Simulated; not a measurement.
**Reading a saddle point**

A first-order saddle point of SiNH5, singlet, PBE0-D4/def2-TZVP, with one imaginary mode of 1378i cm⁻¹:

```tsv
atom	x (Å)	y (Å)	z (Å)
Si1	-0.5463	-0.1012	-0.0668
H2	0.4939	-0.5530	1.2974
N3	0.5900	0.9225	-0.6246
H4	0.9243	0.0012	0.6759
H5	-1.6886	0.3954	0.7410
H6	-0.8494	-1.4902	-0.5206
H7	1.0762	0.8255	-1.5024
```

Program: an electronic-structure code. Basis: def2-TZVPP and def2-QZVPP. Cores are frozen in the correlated methods. Extrapolation: Hartree–Fock as exp(−7.88 √X), correlation as X^−2.97.

(1) Which contacts change along the imaginary mode, and what lies on either side? (A judgement: the text doesn't fix the answer.)

(2) Which side is lower, and how far does the saddle lie above each? (Judge from chemistry; the value comes from the calculation.)

The T1 diagnostic stays at or below 0.018.

Answers

(1) The calculation gives: The step is SiNH₅ ([NH2][SiH3]) → SiNH₃ ([NH][SiH2]) + H₂, with the molecules in contact on both sides. Shortening one way: H2–H4; lengthening the same way: Si1–H2, N3–H4.
```tsv
pair	one side (Å)	saddle (Å)	other side (Å)
H2–H4	2.88	0.94	0.75
Si1–H2	1.49	1.77	3.24
N3–H4	1.01	1.63	3.67
```

(2) Computed: The side with Si1–H2, N3–H4 short is lower by 2.431 eV; the saddle lies 3.631 eV above it and 1.199 eV above the other (CCSD(T) at an estimated basis limit (MP2 extrapolated from triple and quadruple zeta, plus CCSD(T) − MP2 in triple zeta); electronic energies).

Labels in which every atom is bracketed show which atoms are joined, not bond orders.

For scale, one of the runs: CCSD(T)/def2-TZVPP, 143 basis functions, launched by `dft run in.yaml --threads 2 --pin off --events-out ev --progress --plain --max-ram 4352MiB`. The run took 11 s on 2 CPU threads of an Intel Xeon Platinum 8375C (shared host), with 0.8 GiB of host memory at its peak.
